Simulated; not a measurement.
Input file:

```yaml
crystal:
  periodic: [false, false, false]
  atoms:
    - {symbol: C, position_ang: [0.000000, 0.000000, 0.000000]}
    - {symbol: F, position_ang: [0.767436, 0.767436, 0.767436]}
    - {symbol: F, position_ang: [-0.767436, -0.767436, 0.767436]}
    - {symbol: F, position_ang: [-0.767436, 0.767436, -0.767436]}
    - {symbol: F, position_ang: [0.767436, -0.767436, -0.767436]}
basis:
  gaussian: {orbitals: cc-pVTZ}
correlation: {active_space: {ras: {orbitals: [16, 0, 129], electrons: 32, max_holes: 2, max_particles: 2}, fixed_orbitals: true}}
```

```sh
$ dft run in.yaml --threads 1 --pin off --events-out ev --progress --plain --max-ram 4096MiB --backend cpu
```

The program prints:

```
956 factors; integrals over basis functions are off by at most 9.4e-4 eV
mean field evaluation 1: about -11854.8623 eV, gradient 5.0e1 eV
mean field evaluation 2: about -11854.9877 eV, gradient 5.0e1 eV
mean field evaluation 4: about -11859.0234 eV, gradient 2.9e0 eV
mean field evaluation 8: about -11859.0551 eV, gradient 1.7e-1 eV
mean field -11859.05527841 eV, -435.8122431252 hartree, gradient 2.2e-6 eV, S^2 0.000000; 0 other end points of the search recorded, 0 dependent functions left out
reference -11859.05527841 eV, -435.8122431252 hartree; 21, 21 occupied and 129, 129 virtual orbitals, 956 factors
Error: with vectors over 1565997 determinants and the model space of their search the run needs 8.46 GiB of the host's memory, and 4.00 GiB are given
refused for memory
```

The run gave no result to rely on (out of memory).

Ran on 1 thread of AMD EPYC 7R13, shared host: 10 s wall, 1.2 GiB peak host memory.
